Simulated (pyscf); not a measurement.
One four-centre exchange on the singlet surface with elements of a group swapped. CCSD(T)/def2-TZVPP + ΔMP2(QZVPP), eV, from the separated reactants. Structures and frequencies: ωB97X-D3(BJ)/def2-SVP in PySCF. Correlated levels are frozen-core, on RHF or UHF. ΔMP2 is the change of the MP2 total energy from the triple- to the quadruple-zeta basis.

```json
[
 {"step": "HI + HO–SiH₃ → H₃Si–I + H₂O", "barrier": "0.77", "reaction energy": "0.00", "imaginary mode (i cm⁻¹)": "44"},
 {"step": "HO–SiH₃ + HF → F–SiH₃ + H₂O", "barrier": "0.80", "reaction energy": "-0.45", "imaginary mode (i cm⁻¹)": "669"},
 {"step": "HO–GeH₃ + HF → F–GeH₃ + H₂O", "barrier": "[?]", "reaction energy": "[?]", "imaginary mode (i cm⁻¹)": "473"}
]
```

Q: Fill in the missing entries.

A: 
- HO–GeH₃ + HF → F–GeH₃ + H₂O, barrier: 0.62
- HO–GeH₃ + HF → F–GeH₃ + H₂O, reaction energy: -0.34

Row 2: On the reactant side the descent ends in a complex, 0.33 eV under the separated species and 0.99 eV under the saddle at ωB97X-D3(BJ)/def2-TZVP. Row 3: On the reactant side the descent ends in a bound adduct, 0.43 eV under the separated species and 0.90 eV under the saddle at ωB97X-D3(BJ)/def2-TZVP. On the product side the descent ends in a complex, 0.23 eV under the separated species and 1.08 eV under the saddle at ωB97X-D3(BJ)/def2-TZVP. Each row is the saddle that its search found. The CCSD(T) − MP2 part came from the unnamed code, without density fitting, on the same reference. The frozen core leaves the outer d or s,p core shells of the metals and heavy elements correlated in the MP2 and CC values, and def2-TZVPP describes them poorly, which can shift differences by a few kcal/mol. Elements up to Kr have no core potential and no relativistic terms here. Elements past Kr carry the def2 core potentials, without spin-orbit coupling.
